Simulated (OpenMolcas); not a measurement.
# [BCl2]+ (SMILES Cl[B+]Cl), step by step

Aim: the energy (HF/STO-3G), then a single-point energy (FCI/STO-3G), then the excited states of [BCl2]+. 

Program for the calculation: OpenMolcas 26.06.

1 further run of the same task is left out (for a known fault of the program).

### 1 Starting point

[BCl2]+ has 3 atoms, charge +1, and is taken as a singlet. SMILES: `Cl[B+]Cl`. The coordinates come from a GFN2-xTB relaxation.

Bond lengths: Cl1–B2 1.572 Å, B2–Cl3 1.572 Å. Angles: Cl1–B2–Cl3 179.8°.

### 2 The energy at HF/STO-3G (run 1)

File step1.inp:

```
&GATEWAY
 BasLib=$CurrDir
 BasisSet
 Cl.STO-3G....
 Cl1 -1.238380 0.766480 -0.591300 angstrom
 Cl3 1.237640 -0.767840 0.590740 angstrom
 End of Basis
 BasisSet
 B.STO-3G....
 B2 0.000740 0.001360 0.000550 angstrom
 End of Basis

&SEWARD

&SCF
 Charge=1
 PrOrbitals=1 1
```

The basis set STO-3G is read from a file made from the Basis Set Exchange's data (not shown).

Command:

```
$ export MOLCAS_MEM=1860
$ pymolcas step1.inp > step1.log
```

Standard output:

```text
--- Start Module: gateway ---
[...]
--- Stop Module: gateway /rc=_RC_ALL_IS_WELL_ ---
--- Start Module: seward ---
[...]
      Basis functions           23
--- Stop Module: seward /rc=_RC_ALL_IS_WELL_ ---
--- Start Module: scf ---
[...]
       Convergence after  12 Iterations
[...]
::    Total SCF energy                               -933.2696539488
[...]
      Total spin, S                                     0.0000000000
[...]
      Total electronic charge=   38.000000
      Total            charge=    1.000000
[...]
      Dipole Moment (debye):
      Origin of the operator (angstrom)=   -0.0002   -0.0004   -0.0002
                   X=  5.2924E-03               Y=  7.2861E-03               Z=  3.6889E-03           Total=  9.7316E-03
      Center of Charge (angstrom)
[...]
--- Stop Module: scf /rc=_RC_ALL_IS_WELL_ ---
[...]
```

Run time: 1.6 s. Hardware: 1 thread of Intel Xeon Platinum 8488C (Sapphire Rapids), shared host; peak memory 0.37 GiB.

### 3 The energy at FCI/STO-3G (run 2)

File step2.inp:

```
* BCl2 full CI

&GATEWAY
 BasLib=$CurrDir
 BasisSet
 Cl.STO-3G....
 Cl1 -1.238380 0.766480 -0.591300 angstrom
 Cl3 1.237640 -0.767840 0.590740 angstrom
 End of Basis
 BasisSet
 B.STO-3G....
 B2 0.000740 0.001360 0.000550 angstrom
 End of Basis

&SEWARD

&RASSCF
 FileOrb=$CurrDir/step1.ScfOrb
 Spin=1
 Nactel=16 0 0
 Inactive=11
 Ras2=12
 CIRoot=3 3 1
 OrbListing=Nothing
 CIOnly
```

The basis set STO-3G is read from a file made from the Basis Set Exchange's data (not shown).

Command:

```
$ export MOLCAS_MEM=1860
$ pymolcas step2.inp > step2.log
```

Standard output:

```text
--- Start Module: gateway ---
[...]
--- Stop Module: gateway /rc=_RC_ALL_IS_WELL_ ---
--- Start Module: seward ---
[...]
      Basis functions           23
--- Stop Module: seward /rc=_RC_ALL_IS_WELL_ ---
--- Start Module: rasscf ---
[...]
      Number of active orbitals                 12
[...]
      Spin quantum number                      0.0
[...]
      Active orbitals                           12
[...]
      Number of CSFs                         70785
[...]
      Number of root(s) required                 3
[...]
      printout of CI-coefficients larger than  0.05 for root  1
      energy=    -933.359018
      conf/sym  111111111111     Coeff  Weight
             1  222222220000  -0.96490 0.93104
            12  222222uudd00  -0.06569 0.00431
           106  22222u22d000  -0.05975 0.00357
           319  2222u2220d00   0.05975 0.00357
           549  222u222ud0d0  -0.05128 0.00263
           564  222u22u20dd0   0.05128 0.00263
[...]
      Natural orbitals and occupation numbers for root  1
      sym 1:   1.999104   1.999179   1.975385   1.977233   1.976179   1.976182   1.983096   1.983096   0.042100   0.042099
               0.030244   0.016104
      Natural orbitals and occupation numbers for root  2
      sym 1:   1.998717   1.998570   1.971576   1.979094   1.953106   1.953158   1.503896   1.504682   0.543625   0.542853
               0.037876   0.012848
      Natural orbitals and occupation numbers for root  3
      sym 1:   1.998717   1.998570   1.971576   1.979094   1.953133   1.953131   1.504307   1.504271   0.543258   0.543220
               0.037876   0.012848
[...]
::    RASSCF root number  1 Total energy:   -933.35901806
::    RASSCF root number  2 Total energy:   -933.07166991
::    RASSCF root number  3 Total energy:   -933.07166991
[...]
      Total electronic charge=   38.000000
      Total            charge=    1.000000
[...]
      Dipole Moment (debye):
      Origin of the operator (angstrom)=   -0.0002   -0.0004   -0.0002
                   X= -4.5601E-03               Y=  1.6826E-05               Z= -2.4860E-03           Total=  5.1937E-03
      Center of Charge (angstrom)
[...]
--- Stop Module: rasscf /rc=_RC_ALL_IS_WELL_ ---
[...]
```

Wall time 26 s (1 thread of Intel Xeon Platinum 8488C (Sapphire Rapids), shared host); peak memory 0.37 GiB.

The roots found:

```csv
excited state,energy (eV)
1,7.819
2,7.819
```

### 4 The vertical excitations at FCI/STO-3G (run 3)

File step3.input:

```
&GATEWAY
BasLib=$CurrDir
BasisSet
Cl.STO-3G....
Cl1 -1.238380 0.766480 -0.591300 angstrom
Cl3 1.237640 -0.767840 0.590740 angstrom
End of Basis
BasisSet
B.STO-3G....
B2 0.000740 0.001360 0.000550 angstrom
End of Basis
&SEWARD
&RASSCF
FileOrb=$CurrDir/step1.ScfOrb
Spin=1
Nactel=16 0 0
Inactive=11
Ras2=12
CIRoot=4 4 1
OrbListing=Nothing
CIOnly
&RASSI
NrOfJobIphs=1 all
```

The basis set STO-3G is read from a file made from the Basis Set Exchange's data (not shown).

Command:

```
$ export MOLCAS_MEM=1860
$ pymolcas step3.input > step3.log
```

Standard output:

```text
--- Start Module: gateway ---
[...]
--- Stop Module: gateway /rc=_RC_ALL_IS_WELL_ ---
[...]
      Basis functions           23
[...]
--- Start Module: rasscf ---
[...]
      Number of active orbitals                 12
[...]
      Spin quantum number                      0.0
[...]
      Active orbitals                           12
[...]
      Number of CSFs                         70785
[...]
      Number of root(s) required                 4
[...]
      printout of CI-coefficients larger than  0.05 for root  1
      energy=    -933.359018
      conf/sym  111111111111     Coeff  Weight
             1  222222220000  -0.96490 0.93104
            12  222222uudd00  -0.06569 0.00431
           106  22222u22d000  -0.05975 0.00357
           319  2222u2220d00   0.05975 0.00357
           549  222u222ud0d0  -0.05128 0.00263
           564  222u22u20dd0   0.05128 0.00263
[...]
      Natural orbitals and occupation numbers for root  1
      sym 1:   1.999104   1.999179   1.975385   1.977233   1.976179   1.976182   1.983096   1.983096   0.042100   0.042099
               0.030244   0.016104
      Natural orbitals and occupation numbers for root  2
      sym 1:   1.998717   1.998570   1.971576   1.979094   1.953100   1.953164   1.503808   1.504769   0.543710   0.542768
               0.037876   0.012848
      Natural orbitals and occupation numbers for root  3
      sym 1:   1.998717   1.998570   1.971576   1.979094   1.953133   1.953131   1.504307   1.504271   0.543258   0.543220
               0.037876   0.012848
      Natural orbitals and occupation numbers for root  4
      sym 1:   1.999098   1.998939   1.970797   1.978624   1.953868   1.953806   1.504707   1.503746   0.540956   0.541901
               0.040685   0.012872
[...]
::    RASSCF root number  1 Total energy:   -933.35901806
::    RASSCF root number  2 Total energy:   -933.07166991
[...]
      Total electronic charge=   38.000000
      Total            charge=    1.000000
[...]
::    RASSI State    1     Total energy:    -933.35901805838228
::    RASSI State    2     Total energy:    -933.07166990900100
::    RASSI State    3     Total energy:    -933.07166990850533
::    RASSI State    4     Total energy:    -933.06950521589670
[...]
  SPIN-FREE ENERGIES:
  (Shifted by EMIN (a.u.) =       -933.3590180584)
 SF State       Relative EMIN(au)   Rel lowest level(eV)    D:o, cm**(-1)
     1             0.0000000000        0.0000000000              0.0000
     2             0.2873481494        7.8191414799          63065.6292
     3             0.2873481499        7.8191414934          63065.6293
     4             0.2895128425        7.8780457800          63540.7244
[...]
```

Wall time 4.6 min (1 thread of Intel Xeon Platinum 8488C (Sapphire Rapids), shared host); peak memory 0.37 GiB.

The roots found:

```csv
excited state,energy (eV),strength
1,7.819,0.0000
2,7.819,0.0000
3,7.878,0.0000
```

### 5 What came out

| quantity | value |
| --- | --- |
| run 1, HF/STO-3G: total energy | -933.26965 Eh |
| run 1, HF/STO-3G: HOMO energy | -20.46 eV |
| run 1, HF/STO-3G: LUMO energy | -3.37 eV |
| run 1, HF/STO-3G: HOMO–LUMO gap | 17.09 eV |
| run 2, FCI/STO-3G: total energy | -933.35902 Eh |
| run 2, FCI/STO-3G: lowest excitation energy within this active space | 7.82 eV |

In words: Excitation energies in a minimal basis are rough. Mulliken charges (run 3, FCI/STO-3G) run from +0.27 on Cl1 to +0.47 on B2.
